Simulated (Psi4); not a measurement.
# TPSS/aug-cc-pVDZ run of CH5BO (BH2(OMe))

What is the vertical singlet–triplet gap of CH5BO (BH2(OMe)) at TPSS/aug-cc-pVDZ? 

The results are computed with Psi4 1.11.

**1. Starting point**

CH5BO has 8 atoms, charge 0, and is taken as a singlet. As SMILES, `[H]B([H])OC`. The shape is that of a GFN2-xTB optimisation.

Bond lengths: B1–O4 1.321 Å, O4–C5 1.404 Å, B1–H2 1.183 Å, B1–H3 1.172 Å, C5–H6 1.092 Å, C5–H7 1.093 Å, C5–H8 1.094 Å. Angles: B1–O4–C5 124.9°, H2–B1–O4 122.5°, H3–B1–O4 115.3°, O4–C5–H6 108.6°, O4–C5–H7 108.8°, O4–C5–H8 111.9°, H2–B1–H3 122.2°, H6–C5–H7 108.8°, H6–C5–H8 109.5°, H7–C5–H8 109.3°.

**2. Energy and gradient at TPSS/aug-cc-pVDZ**

run.py

```python
import psi4

psi4.set_memory('1600 MB')
psi4.set_num_threads(1)
psi4.set_output_file('psi4.out', False)

molecule = psi4.geometry("""
B
H 1 1.182545
H 1 1.172126 2 122.1684
O 1 1.320663 3 115.33431 2 -179.82068
C 4 1.404303 1 124.9439 3 -179.82088
H 5 1.092415 4 108.59756 1 -126.18546
H 5 1.09293 6 108.78686 4 118.22131
H 5 1.093746 6 109.46483 7 119.37276
symmetry c1
no_reorient
no_com
""")

options = {'reference': 'rks', 'puream': True, 'e_convergence': 1e-09, 'd_convergence': 1e-08, 'scf_type': 'pk', 'dft_radial_points': 99, 'dft_spherical_points': 590}
psi4.set_options(options)

result, w = psi4.gradient("tpss/aug-cc-pVDZ", return_wfn=True)
psi4.oeprop(w, "WIBERG_LOWDIN_INDICES", "MULLIKEN_CHARGES", "MAYER_INDICES", title="TPSS")
print('gradient / Eh bohr^-1')
print(result.np.round(6))
print(f'energy = {w.energy():.10f} Eh')
```

Command:

```
python run.py
```

psi4.out:

```text
[...]
  Running in c1 symmetry.
[...]
  Nuclear repulsion =   70.900504599861975
[...]
  Multiplicity = 1
[...]
  Nalpha       = 12
  Nbeta        = 12
[...]
    Number of basis functions: 114
[...]
   @RKS iter   1:  -140.94936420562672   -3.91143e-01   6.69922e-03 DIIS/ADIIS
[...]
   @RKS iter  11:  -141.24597799770271   -6.16751e-12   3.31429e-09 DIIS
[...]
    Orbital Energies [Eh]
    ---------------------
    Doubly Occupied:
       1A    -18.931372     2A    -10.057856     3A     -6.603955
       4A     -0.991368     5A     -0.662443     6A     -0.500769
       7A     -0.433003     8A     -0.427909     9A     -0.391822
      10A     -0.324342    11A     -0.295058    12A     -0.264123
[...]
  @RKS Final Energy:  -141.24597799770271
   => Energetics <=
    Nuclear Repulsion Energy =             70.9005045998619750
    One-Electron Energy =                -330.7946155767816663
    Two-Electron Energy =                 138.6674172736975379
    DFT Exchange-Correlation Energy =     -20.0192842944805491
    Empirical Dispersion Energy =           0.0000000000000000
    VV10 Nonlocal Energy =                  0.0000000000000000
    Total Energy =                       -141.2459779977027097
[...]
 Multipole Moments:
 ------------------------------------------------------------------------------------
     Multipole            Electronic (a.u.)      Nuclear  (a.u.)        Total (a.u.)
 ------------------------------------------------------------------------------------
 L = 1.  Multiply by 2.5417464519 to convert [e a0] to [Debye]
 Dipole X            :          0.0055984           -0.0095641           -0.0039657
 Dipole Y            :          1.5940385           -2.2402633           -0.6462248
 Dipole Z            :         -1.2809401            1.4978032            0.2168631
 Magnitude           :                                                    0.6816537
[...]
  -Total Gradient:
     Atom            X                  Y                   Z
    ------   -----------------  -----------------  -----------------
       1       -0.000234803015    -0.017854407739    -0.011775134186
       2       -0.000064400717     0.003059034688    -0.012837210427
       3        0.000152469502    -0.013912670786     0.007610527738
       4       -0.000050767586     0.009560090766     0.027044901480
       5        0.000346441333     0.014847378984    -0.007520972007
       6       -0.004257438781     0.002675496923     0.002349376232
       7        0.004591831880     0.002569606922     0.001781858129
       8       -0.000483899387    -0.000930572667    -0.006652258922
[...]
  Mulliken Charges: (a.u.)
   Center  Symbol    Alpha    Beta     Spin     Total
       1     B     2.92108  2.92108  0.00000 -0.84216
       2     H     0.35304  0.35304  0.00000  0.29393
       3     H     0.18430  0.18430  0.00000  0.63141
       4     O     4.22401  4.22401  0.00000 -0.44802
       5     C     2.46659  2.46659  0.00000  1.06681
       6     H     0.60579  0.60579  0.00000 -0.21158
       7     H     0.60385  0.60385  0.00000 -0.20771
       8     H     0.64134  0.64134  0.00000 -0.28268
   Total alpha = 12.00000, Total beta = 12.00000, Total charge = -0.00000
[...]
```

The script printed:

```text
gradient / Eh bohr^-1
[[-2.3500e-04 -1.7854e-02 -1.1775e-02]
 [-6.4000e-05  3.0590e-03 -1.2837e-02]
 [ 1.5200e-04 -1.3913e-02  7.6110e-03]
 [-5.1000e-05  9.5600e-03  2.7045e-02]
 [ 3.4600e-04  1.4847e-02 -7.5210e-03]
 [-4.2570e-03  2.6750e-03  2.3490e-03]
 [ 4.5920e-03  2.5700e-03  1.7820e-03]
 [-4.8400e-04 -9.3100e-04 -6.6520e-03]]
energy = -141.2459779977 Eh
```

Run time: 49 s. Hardware: 1 thread of Intel Xeon 6975P-C (Granite Rapids), shared host; peak memory 0.68 GiB.

**3. The triplet: a single-point energy at UTPSS/aug-cc-pVDZ**

ch5bo.inp

```
memory 1.6 GB

molecule molecule1 {
  0 3
  B
  H 1 r2
  H 1 r3 2 a3
  O 1 r4 3 a4 2 d4
  C 4 r5 1 a5 3 d5
  H 5 r6 4 a6 1 d6
  H 5 r7 6 a7 4 d7
  H 5 r8 6 a8 7 d8

  r2 = 1.182545
  r3 = 1.172126
  a3 = 122.1684
  r4 = 1.320663
  a4 = 115.33431
  d4 = -179.82068
  r5 = 1.404303
  a5 = 124.9439
  d5 = -179.82088
  r6 = 1.092415
  a6 = 108.59756
  d6 = -126.18546
  r7 = 1.09293
  a7 = 108.78686
  d7 = 118.22131
  r8 = 1.093746
  a8 = 109.46483
  d8 = 119.37276
  units angstrom
  symmetry c1
  no_reorient
  no_com
}

set {
  basis                aug-cc-pVDZ
  reference            uks
  puream               true
  e_convergence        1e-09
  d_convergence        1e-08
  scf_type             pk
  dft_radial_points    99
  dft_spherical_points 590
  maxiter              200
}

energy_value, wavefunction = energy("tpss", return_wfn=True)
oeprop(wavefunction, "MULLIKEN_CHARGES", "LOWDIN_CHARGES", "DIPOLE", title="TPSS")
```

Command:

```
psi4 -i ch5bo.inp -o ch5bo.out -n 1
```

ch5bo.out:

```text
[...]
  Running in c1 symmetry.
[...]
  Nuclear repulsion =   70.900504599861975
[...]
  Multiplicity = 3
[...]
  Nalpha       = 13
  Nbeta        = 11
[...]
    Number of basis functions: 114
[...]
   @UKS iter   1:  -140.74316851979555   -1.84948e-01   6.43434e-03 ADIIS/DIIS
[...]
   @UKS iter  15:  -141.04059775606231   -7.95808e-13   1.55877e-09 DIIS
[...]
   @S^2 Observed:                2.003669599E+00
[...]
    Orbital Energies [Eh]
    ---------------------
    Alpha Occupied:
       1A    -18.972260     2A    -10.084927     3A     -6.598768
       4A     -1.027784     5A     -0.687379     6A     -0.535788
       7A     -0.474101     8A     -0.449800     9A     -0.437775
      10A     -0.365324    11A     -0.327307    12A     -0.320915
      13A     -0.079093
    Alpha Virtual:
      14A     -0.021381    15A      0.003781    16A      0.007656
      17A      0.013293    18A      0.017286    19A      0.033618
      20A      0.037751    21A      0.052769    22A      0.070963
      23A      0.078681    24A      0.085578    25A      0.090043
[...]
  @UKS Final Energy:  -141.04059775606231
   => Energetics <=
    Nuclear Repulsion Energy =             70.9005045998619750
    One-Electron Energy =                -330.0925170574221283
    Two-Electron Energy =                 138.0845563503374649
    DFT Exchange-Correlation Energy =     -19.9331416488396052
    Empirical Dispersion Energy =           0.0000000000000000
    VV10 Nonlocal Energy =                  0.0000000000000000
    Total Energy =                       -141.0405977560623114
[...]
 Multipole Moments:
 ------------------------------------------------------------------------------------
     Multipole            Electronic (a.u.)      Nuclear  (a.u.)        Total (a.u.)
 ------------------------------------------------------------------------------------
 L = 1.  Multiply by 2.5417464519 to convert [e a0] to [Debye]
 Dipole X            :          0.0204522           -0.0095641            0.0108881
 Dipole Y            :          1.2090370           -2.2402633           -1.0312262
 Dipole Z            :         -1.4360208            1.4978032            0.0617824
 Magnitude           :                                                    1.0331327
[...]
  Mulliken Charges: (a.u.)
   Center  Symbol    Alpha    Beta     Spin     Total
       1     B     3.77271  2.64807  1.12464 -1.42078
       2     H     0.39433  0.11582  0.27851  0.48985
       3     H     0.20461 -0.02124  0.22585  0.81662
       4     O     4.29214  3.99077  0.30137 -0.28290
       5     C     2.51478  2.47387  0.04090  1.01135
       6     H     0.59362  0.59842 -0.00480 -0.19204
       7     H     0.58970  0.59582 -0.00613 -0.18552
       8     H     0.63811  0.59846  0.03964 -0.23657
   Total alpha = 13.00000, Total beta = 11.00000, Total charge = -0.00000
[...]
```

Run time: 83 s. Hardware: 1 thread of Intel Xeon 6975P-C (Granite Rapids), shared host; peak memory 0.69 GiB.

**4. What came out**

At TPSS/aug-cc-pVDZ:

| quantity | value |
| --- | --- |
| singlet: total energy | -141.24598 Eh |
| singlet: dipole moment | 1.73 D |
| singlet: HOMO energy | -7.19 eV |
| singlet: LUMO energy | -1.10 eV |
| singlet: HOMO–LUMO gap | 6.09 eV |
| singlet: largest force on an atom | 1.475 eV/Å |
| triplet: total energy | -141.04060 Eh |
| triplet: dipole moment | 2.63 D |
| triplet: HOMO energy (highest over α and β) | -2.15 eV |
| triplet: ⟨S²⟩ | 2.004 |
| vertical energy of the triplet above the singlet | 5.589 eV |

At this shape the triplet lies 5.59 eV (539 kJ/mol) above the singlet. The largest force (singlet) is 1.48 eV/Å: the shape isn't a stationary point for this species at this level. Mulliken charges (triplet) run from -1.42 on B1 to +1.01 on C5; in a basis this large or diffuse they mean little.
